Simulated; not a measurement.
Results of PBE0 (plane waves, PAW) for 1T (CdI2-type) ZrTe₂.

Run with plane-wave cutoff 460 eV, 9×9×4 k mesh (along the axes of the cell as run), Fermi–Dirac smearing 0.05 eV, scalar-relativistic PAW data made under PBE.

Computed at the level's own relaxed cell.

What does this level give for the band gap, lattice constant a and lattice parameter c?


- band gap = 0.47 eV (on the SCF k mesh)
- lattice constant a = 4.009 Å
- lattice parameter c = 7.026 Å

Note: the cell comes from a level without a dispersion term, which matters for the spacing of layers, chains or molecules; the relaxation could not lower the start's symmetry, so the cell can be a saddle point above a distorted one; the cell has widely spaced layers and the level no dispersion term, so their spacing and the moduli can rest on weak binding.

Spin–orbit coupling is not included; with these elements it can move the gap by several tenths of an eV or more.

Static lattice: no zero-point or thermal effects.

The result took roughly 3 core-hours.
